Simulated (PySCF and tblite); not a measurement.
Values are calculated unless marked as measured or tabulated.
C4H8, numbered as in [CH2:1]=[CH:2][CH2:3][CH3:4].

Free energies: PBE0-D3(BJ)/def2-TZVP on PBE0-D3(BJ)/def2-SVP structures plus GFN2-xTB thermal terms, symmetry and mirror images included. Conformers within 4 kcal/mol (GFN2-xTB free energy) were kept, 5 at most. Of two unlike H on one atom, a is the less shielded (PBE0/pcSseg-1). Codes: tblite and PySCF.

An NOE distance is ⟨r⁻⁶⟩^(−1/6) over all pairs of like atoms and, for the average, over conformers.

Torsions listed: C1–C2–C3–C4. Of a mirror pair one member is shown.

```tsv
conformer	shape	weight %
1	-120°	70.2
2	0°	29.8
```

(1) Which H–H contacts under 3.5 Å would NOEs report (pairs on one atom left out) at 298.15 K?

(2) In a model where alignment follows shape alone (order matrix 0.002 × (3G/tr G − 1)/2, G the second moments of the atom positions; splitting J + 2D), what are the one-bond C–H dipolar couplings D?

Answers

(1) 
```tsv
pair	in 1 (Å)	in 2 (Å)	average (Å)
H1b ··· H2	2.44	2.42	2.43
H3 ··· H4	2.63	2.63	2.63
H2 ··· H3	2.74	2.50	2.65
H1a ··· H3	2.70	3.60	2.83
H1a ··· H2	3.08	3.08	3.08
H1a ··· H4	4.22	2.61	3.12
H2 ··· H4	3.02	3.99	3.16
```

Longer pairs under the limit may be missing.

(2) H1b -14.7 Hz (-12.5 in conformer 1), H1a 6.8 Hz (10.9 in conformer 1), H2 6.5 Hz (11.1 in conformer 1), H3 10.8 Hz (11.0 in conformer 1), H4 2.5 Hz (2.9 in conformer 1).

Timing: the run behind this (12 atoms in its input) needed 21 s of wall time on one thread of Arm Neoverse V1. The host was shared with other jobs, which can slow a run.
